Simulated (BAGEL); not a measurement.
# C3H3 (SMILES [CH]1C=C1): UHF/6-31G(d) (density fitting with cc-pvqz-jkfit, spherical functions)

Aim: the energy change on altering one bond length of C3H3 at UHF/6-31G* (density fitting with cc-pvqz-jkfit, spherical functions), from 2 runs. 

The results are computed with BAGEL 1.2.2.

1 further run of the same task is left out (set aside as unsound or not needed).

### 1 The structure to begin with

C3H3: 6 atoms, total charge 0, spin state doublet. As SMILES, `[CH]1C=C1`. The shape is that of a PBE0-D4/def2-TZVP optimisation.

Bond lengths: C1–C2 1.451 Å, C1–C3 1.451 Å, C2–C3 1.307 Å, C1–H4 1.090 Å, C2–H5 1.077 Å, C3–H6 1.077 Å. Angles: C1–C2–C3 63.2°, C2–C1–C3 53.5°, C1–C3–C2 63.2°, C1–C2–H5 148.3°, C3–C2–H5 148.5°, C2–C1–H4 129.6°, C3–C1–H4 129.6°, C1–C3–H6 148.3°, C2–C3–H6 148.5°.

### 2 A single-point energy at UHF/6-31G(d) (density fitting with cc-pvqz-jkfit, spherical functions)

Contents of calc.json:

```json
{ "bagel" : [

{
  "title" : "molecule",
  "basis" : "6-31gs.json",
  "df_basis" : "cc-pvqz-jkfit",
  "angstrom" : true,
  "geometry" : [
    { "atom" : "C", "xyz" : [   -0.672510,   -0.511460,   -0.389220 ] },
    { "atom" : "C", "xyz" : [    0.569550,    0.236690,   -0.449260 ] },
    { "atom" : "C", "xyz" : [    0.154530,   -0.120620,    0.737460 ] },
    { "atom" : "H", "xyz" : [   -1.684210,   -0.200530,   -0.649440 ] },
    { "atom" : "H", "xyz" : [    1.315420,    0.727680,   -1.051860 ] },
    { "atom" : "H", "xyz" : [    0.317210,   -0.131770,    1.802310 ] }
  ]
},
{
  "title" : "uhf",
  "nopen" : 1
},
{
  "title" : "print",
  "file" : "orbitals.molden",
  "orbitals" : true
}

]}
```

The basis set 6-31G* is read from a file made from the Basis Set Exchange's data (not shown).

Run with:

```console
$ BAGEL_NUM_THREADS=1 BAGEL calc.json > calc.out
```

What it wrote:

```text
* using 1 threads per process

  ===============================================================
  ===============================================================

  *** Geometry ***

  { "atom" : "C", "xyz" : [     -1.270860,     -0.966519,     -0.735519 ] },
  { "atom" : "C", "xyz" : [      1.076294,      0.447279,     -0.848978 ] },
  { "atom" : "C", "xyz" : [      0.292019,     -0.227939,      1.393597 ] },
  { "atom" : "H", "xyz" : [     -3.182696,     -0.378947,     -1.227264 ] },
  { "atom" : "H", "xyz" : [      2.485784,      1.375116,     -1.987727 ] },
  { "atom" : "H", "xyz" : [      0.599440,     -0.249009,      3.405872 ] },

  Number of auxiliary basis functions:      471

  Since a DF basis is specified, we compute 2- and 3-index integrals:
    o Being stored without compression. Storage requirement is 0.009 GB

  Number of basis functions:       48
  Number of electrons      :       21

    * METHOD: MOLECULE                             0.16

  *** Open-shell HF ***

  === Nuclear Repulsion ===
    58.2705417905

      * DIIS with orbital gradients will be used.

  === UHF iteration (6-31gs.json) ===
      0       -115.11281845          0.03832631           0.02
      1       -115.17993872          0.01418354           0.02
      2       -115.18898791          0.00573577           0.02
      3       -115.19081268          0.00177760           0.02
      4       -115.19153118          0.00067067           0.02
      5       -115.19169565          0.00035173           0.02
      6       -115.19175829          0.00004821           0.02
      7       -115.19176320          0.00001633           0.02
      8       -115.19176546          0.00000695           0.02
      9       -115.19176616          0.00000438           0.02
     10       -115.19176643          0.00000162           0.02
     11       -115.19176646          0.00000056           0.02
     12       -115.19176646          0.00000019           0.02
     13       -115.19176646          0.00000009           0.02
     14       -115.19176646          0.00000007           0.03
     15       -115.19176646          0.00000006           0.02
     16       -115.19176646          0.00000005           0.02
     17       -115.19176646          0.00000005           0.03
     18       -115.19176646          0.00000005           0.03
     19       -115.19176646          0.00000003           0.03
     20       -115.19176646          0.00000002           0.03
     21       -115.19176646          0.00000001           0.03
    * SCF iteration converged.

    * S^2 (UHF) is 0.7585

    * Permanent dipole moment:
           (   -0.259817,    -0.391618,    -0.208696) a.u.

    * METHOD: UHF                                  0.59

    * METHOD: PRINT                                0.00

  ===============================================================
```

It took 1.1 s on 1 thread of Intel Xeon 6975P-C (Granite Rapids), shared host; peak memory 0.081 GiB.

### 3 The distorted shape at the same level

Contents of input.json:

```json
{ "bagel" : [

{
  "title" : "molecule",
  "basis" : "6-31gs.json",
  "df_basis" : "cc-pvqz-jkfit",
  "angstrom" : true,
  "geometry" : [
    { "atom" : "C", "xyz" : [       0.136888,      -0.760216,      -0.181034 ] },
    { "atom" : "C", "xyz" : [       1.378948,      -0.012066,      -0.241074 ] },
    { "atom" : "C", "xyz" : [       0.963928,      -0.369376,       0.945646 ] },
    { "atom" : "H", "xyz" : [      -1.684210,      -0.200530,      -0.649440 ] },
    { "atom" : "H", "xyz" : [       2.124818,       0.478924,      -0.843674 ] },
    { "atom" : "H", "xyz" : [       1.126608,      -0.380526,       2.010496 ] }
  ]
},

{ "title" : "uhf", "nopen" : 1 },

{ "title" : "print", "file" : "orbitals.molden", "orbitals" : true }

]}
```

The basis set 6-31G* is read from a file made from the Basis Set Exchange's data (not shown).

Run with:

```console
$ BAGEL_NUM_THREADS=1 BAGEL input.json > input.out
```

What it wrote:

```text
* using 1 threads per process

  ===============================================================
  ===============================================================

  *** Geometry ***

  { "atom" : "C", "xyz" : [      0.258681,     -1.436600,     -0.342105 ] },
  { "atom" : "C", "xyz" : [      2.605834,     -0.022801,     -0.455564 ] },
  { "atom" : "C", "xyz" : [      1.821560,     -0.698019,      1.787012 ] },
  { "atom" : "H", "xyz" : [     -3.182696,     -0.378947,     -1.227264 ] },
  { "atom" : "H", "xyz" : [      4.015324,      0.905035,     -1.594313 ] },
  { "atom" : "H", "xyz" : [      2.128981,     -0.719090,      3.799287 ] },

  Number of auxiliary basis functions:      471

  Since a DF basis is specified, we compute 2- and 3-index integrals:
    o Being stored without compression. Storage requirement is 0.009 GB

  Number of basis functions:       48
  Number of electrons      :       21

    * METHOD: MOLECULE                             0.11

  *** Open-shell HF ***

  === Nuclear Repulsion ===
    56.2101967456

      * DIIS with orbital gradients will be used.

  === UHF iteration (6-31gs.json) ===
      0       -115.02482997          0.03252655           0.02
      1       -115.09108431          0.01189580           0.02
      2       -115.10505109          0.00498277           0.02
      3       -115.10910998          0.00199974           0.02
      4       -115.11182928          0.00096853           0.02
      5       -115.11250591          0.00047605           0.02
      6       -115.11272572          0.00011633           0.02
      7       -115.11274844          0.00006731           0.02
      8       -115.11276290          0.00003731           0.02
      9       -115.11277041          0.00002413           0.02
     10       -115.11277371          0.00001533           0.02
     11       -115.11277507          0.00000943           0.02
     12       -115.11277545          0.00000507           0.02
     13       -115.11277553          0.00000213           0.02
     14       -115.11277553          0.00000108           0.02
     15       -115.11277553          0.00000042           0.02
     16       -115.11277553          0.00000017           0.02
     17       -115.11277553          0.00000007           0.02
     18       -115.11277553          0.00000003           0.02
     19       -115.11277553          0.00000001           0.02
     20       -115.11277553          0.00000001           0.02
    * SCF iteration converged.

    * S^2 (UHF) is 0.8808

    * Permanent dipole moment:
           (   -1.126843,    -0.475823,    -0.537394) a.u.

    * METHOD: UHF                                  0.50

    * METHOD: PRINT                                0.00

  ===============================================================
```

It took 0.93 s on 1 thread of Intel Xeon 6975P-C (Granite Rapids), shared host; peak memory 0.081 GiB.

### 4 Results

Level: UHF/6-31G* (density fitting with cc-pvqz-jkfit, spherical functions).

```
                                                         quantity          value
                                        first shape: total energy  -115.19177 Eh
                                       first shape: dipole moment         1.31 D
                                                first shape: ⟨S²⟩          0.758
                                    distorted shape: total energy  -115.11278 Eh
                                   distorted shape: dipole moment         3.40 D
                                            distorted shape: ⟨S²⟩          0.881
energy change with the C1–H4 bond stretched from 1.090 to 1.962 Å       2.149 eV
```

**Reading.** With the C1–H4 bond stretched from 1.090 to 1.962 Å the energy rises by 2.15 eV (207 kJ/mol). The first shape isn't relaxed at this level, so the change isn't measured from a minimum. ⟨S²⟩ (distorted shape) is 0.88 where a pure doublet has 0.75: the reference is spin-contaminated.
